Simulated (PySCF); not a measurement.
C₃H₃F₃.
SMILES: `F/C=C/C(F)F`

Torsions of this conformer, `[F:1]/[CH:2]=[CH:3]/[CH:4]([F:5])[F:6]`: C2–C3–C4–F5 -122°.

The closed-shell ground state was solved at several levels (PySCF, density fitting, gas phase, non-relativistic). Isolated species at its PBE0-D3(BJ)/def2-SVP geometry (one conformer only).

```tsv
level	basis functions	total energy (Eh)	HOMO (eV)	LUMO (eV)	gap (eV)	dipole (D)
PBE/pcSseg-2	258	-415.3711	-6.92	-1.49	5.43	1.35
B3LYP/pcJ-1	192	-415.6259	-7.91	-0.57	7.34	1.42
CAM-B3LYP/def2-SVPD	153	-415.2040	-9.66	0.58	10.24	1.51
```

(1) What might PBE0/pcSseg-1 (117 basis functions) give for the same quantities?

(2) Over all these levels, which gives the widest orbital gap and which the narrowest?

(3) How far do the dipole and the HOMO energy spread over the levels?

Results:

(1) Total energy -415.1623 Eh, HOMO -8.15 eV, LUMO -0.33 eV, gap 7.82 eV, dipole 1.42 D.

(2) CAM-B3LYP/def2-SVPD (range-separated hybrid) has the widest, 10.24 eV, and PBE/pcSseg-2 (GGA) the narrowest, 5.43 eV. Functional and basis both differ between the two, so the spread mixes both effects.

(3) The dipole runs from 1.35 to 1.51 D (mean 1.42 D) and the HOMO from -9.66 to -6.92 eV.

Wall-clock times with 9 atoms in the input: PBE0/pcSseg-1 NMR shielding, 7.7 s; B3LYP/pcJ-1 indirect spin-spin coupling, 34 s; PBE/pcSseg-2 NMR shielding, 36 s; TDDFT CAM-B3LYP/def2-SVPD, 38 s. They ran on one thread of Arm Neoverse V1. This isn't a like-for-like benchmark. The hosts were shared, so the times are rough.
